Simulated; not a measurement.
A run for the program: U-CCSD(T)/cc-pVTZ on CF, 2S+1 = 2, a point of a bond scan (R = 1.722 Å).

Input:
```yaml
crystal:
  periodic: [false, false, false]
  atoms:
    - {symbol: C, position_ang: [-0.00000000, -0.00000000, -0.76527781]}
    - {symbol: F, position_ang: [0.00000000, 0.00000000, 0.95659727]}
basis:
  gaussian:
    orbitals: cc-pVTZ
magnetization: {spin_polarized: true, initial_magnetization: 1}
correlation: {method: ccsd_t, electrons: outside_noble_gas}
scf: {omitted_lower_state_checks: [cluster_reference]}
```

The head of its log:

```
WARN dft: RAYON_NUM_THREADS=1 ignored (pool sized by the plan → 1); use --threads N
Functional definition: HF
these checks for a lower state are left out or cut short: cluster_reference
integrals: 0.04 GiB planned
366 factors; integrals over basis functions are off by at most 1.0e-3 eV
mean field: 0.09 GiB planned
mean field evaluation 1: about -3728.7595 eV, gradient 2.4e1 eV
mean field evaluation 2: about -3728.7629 eV, gradient 2.4e1 eV
mean field evaluation 4: about -3731.5871 eV, gradient 2.7e0 eV
mean field evaluation 8: about -3731.6993 eV, gradient 2.1e-1 eV
mean field evaluation 16: about -3728.3072 eV, gradient 8.2e0 eV
mean field evaluation 32: about -3731.7029 eV, gradient 2.1e-6 eV
mean field evaluation 64: about -3726.7344 eV, gradient 1.6e0 eV
mean field evaluation 96: about -3731.2566 eV, gradient 3.2e0 eV
mean field -3731.70294393 eV, -137.1375537503 hartree, gradient 6.6e-6 eV, S^2 0.765558; 12 other end points of the search recorded, 0 dependent functions left out
2 core orbitals not correlated
reference -3731.70294393 eV, -137.1375537503 hartree; 6, 5 occupied and 52, 53 virtual orbitals, 366 factors
```

Q: What total energy does the run end on?

A: -137.5322 hartree (reference determinant -137.1376, T1 diagnostic 0.033).
